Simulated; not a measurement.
Consider the isomerisation: `CCC#N` → `CC1C=N1`.

Isolated molecules relaxed with PBE0-D4/def2-TZVP; ΔE leaves out vibrations. CCSD(T)/CBS adds triple-zeta CCSD(T) − MP2 to the extrapolated MP2 energy (def2 sets, frozen cores). DFT in def2-TZVPP. B3LYP here is the variant with VWN-RPA as its local correlation; programs differ in this. HSE06 is defined as in plane-wave codes.

| level | ΔE (kcal/mol) | difference from CCSD(T)/CBS |
| --- | --- | --- |
| LDA (SPW92) | 36.1 | -8.1 |
| PBE-D4 | 39.2 | -5.0 |
| revPBE-D4 | 39.4 | -4.8 |
| BLYP-D4 | 44.1 | -0.1 |
| r2SCAN-D4 | 41.6 | -2.6 |
| B97M-V | 41.5 | -2.7 |
| PBE0-D4 | 40.3 | -3.9 |
| B3LYP-D4 | 44.5 | 0.3 |
| r2SCANh-D4 | 41.7 | -2.5 |
| r2SCAN0-D4 | 41.9 | -2.3 |
| HSE06-D4 | 40.3 | -3.9 |
| BHLYP-D4 | 46.3 | 2.1 |
| CAM-B3LYP-D4 | 44.3 | 0.1 |
| ωB97X-V | 41.8 | -2.4 |
| ωB97M-V | 43.1 | -1.1 |
| B2PLYP | 46.0 | 1.8 |
| PBE-QIDH | 43.0 | -1.2 |
| PBE | 39.4 | -4.8 |
| revPBE | 40.3 | -3.9 |
| BLYP | 44.5 | 0.3 |
| r2SCAN | 41.6 | -2.6 |
| PBE0 | 40.4 | -3.8 |
| r2SCANh | 41.8 | -2.4 |
| HSE06 | 40.4 | -3.8 |
| CAM-B3LYP | 44.4 | 0.2 |
| LC-ωPBE | 40.3 | -3.9 |
| RPA@PBE/def2-TZVPP | 43.9 | -0.3 |
| HF/def2-SVP | 51.0 | 6.8 |
| MP2/def2-SVP | 45.6 | 1.4 |
| CCSD/def2-SVP | 45.6 | 1.4 |
| CCSD(T)/def2-SVP | 44.7 | 0.5 |
| HF/def2-TZVPP | 51.6 | 7.4 |
| MP2/def2-TZVPP | 45.7 | 1.5 |
| SCS-MP2/def2-TZVPP | 46.7 | 2.5 |
| CCSD/def2-TZVPP | 46.2 | 2.0 |
| HF/def2-QZVPP | 51.3 | 7.1 |
| MP2/def2-QZVPP | 45.1 | 0.9 |
| SCS-MP2/def2-QZVPP | 46.2 | 2.0 |
| MP2/CBS(def2) | 44.8 | 0.6 |
| CCSD/CBS(def2) | 45.2 | 1.0 |
| CCSD(T)/CBS | 44.2 | 0 |

Largest T1 diagnostic among the species: 0.012.

From BLYP to BHLYP (50 % exact exchange), in def2-TZVPP and without D4, ΔE moves by +1.9 kcal/mol. In def2-TZVPP, CCSD(T) changes the Hartree–Fock value by −6.4 kcal/mol (the triples alone add −1.0 kcal/mol) and MP2 changes it by −5.8 kcal/mol. Leaving LDA and LC-ωPBE aside and taking each functional with its dispersion term where it has one, the values spread over 7.0 kcal/mol, from PBE-D4 to BHLYP-D4. LDA lies −3.3 kcal/mol from PBE without D4.

CCSD(T)/CBS has its own doubt, a few kJ/mol and more with outer-core shells, so smaller differences from it don't rank the levels.

Wall-clock times of runs on species here (9 atoms): BLYP-D4/def2-TZVPP single point (2 runs), 1.1 to 1.9 s each; BHLYP-D4/def2-TZVPP single point (2 runs), 1.4 to 2.5 s each; CAM-B3LYP-D4/def2-TZVPP single point (2 runs), 1.8 to 2.9 s each; r2SCAN0-D4/def2-TZVPP single point (2 runs), 2.7 to 4.5 s each; wB97M-V/def2-TZVPP single point (2 runs), 5.5 to 9.5 s each; PBE0-D4/def2-TZVP vibrational analysis (2 runs), 55 to 97 s each. They ran on 2 to 4 threads of Arm Neoverse V1. The hosts were shared, and the program was a development build.
